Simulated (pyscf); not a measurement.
PySCF, gas phase, ωB97X-D3(BJ)/def2-SVP geometries.

For H₂C=N–CH₃ → [HC–N=CH₂] [singlet] + H₂, an elimination (singlet surface; C–H, C–H broken, H–H formed), PBE/def2-TZVP gives ΔE‡ = 2.92 eV and ΔE = +2.39 eV (zero: the reactant's lowest minimum found). In which direction and how far do B3LYP-D3(BJ)/def2-TZVP, PBE0-D3(BJ)/def2-TZVP, ωB97M-D3(BJ)/def2-TZVP move these?

B3LYP-D3(BJ): ΔE‡ = 3.20 eV, ΔE = +2.52 eV; PBE0-D3(BJ): ΔE‡ = 3.32 eV, ΔE = +2.74 eV; ωB97M-D3(BJ): ΔE‡ = 3.44 eV, ΔE = +2.76 eV. PBE's barrier lies under all of them, by 0.28 to 0.52 eV. Its reaction energy lies under all of them, by 0.12 to 0.36 eV. H₂C=N–CH₃ lies 0.39 eV over its isomer H₃C–CH=NH (electronic energy, ωB97M-D3(BJ)/def2-TZVP). [HC–N=CH₂] [singlet] lies 2.51 eV over its isomer H₃C–C≡N (electronic energy, ωB97M-D3(BJ)/def2-TZVP). Two saddles were located between these sides: one takes a hydrogen from each carbon, the other takes both from the same carbon. The barriers are for the first, which is the lower; a still lower one may exist.
